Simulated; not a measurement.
We consider cubic perovskite SrTiO₃ (cubic form, which distorts at low temperature), described by PBEsol (plane waves, PAW).

Numerical settings: plane-wave cutoff 520 eV, 6×6×6 k mesh, no spin polarisation, scalar-relativistic PAW data made under PBE.

Computed at the level's own relaxed cell.

Hill averages of the elastic tensor: K = 185.9 GPa, G = 117.7 GPa. Volume 11.782 Å³/atom, mean atomic mass 36.697 u.

Task: Work out the density, the sound velocities of a polycrystal and the elastic Debye temperature at this level.

Result: ρ = 1.66054 × 36.697/11.782 = 5.172 g/cm³. v_l = √[(K + 4G/3)/ρ] = 8.142 km/s and v_t = √(G/ρ) = 4.770 km/s. The mean follows from 3/v_m³ = 1/v_l³ + 2/v_t³: v_m = 5.289 km/s. Θ_D = (ħ/k_B) v_m (6π²/V)^(1/3) = 76.38 K Å s/km × 5.289 × 1.7129 Å⁻¹ = 692 K, counting all atoms of the cell.

Note: the relaxation could not lower the start's symmetry, so the cell can be a saddle point above a distorted one.
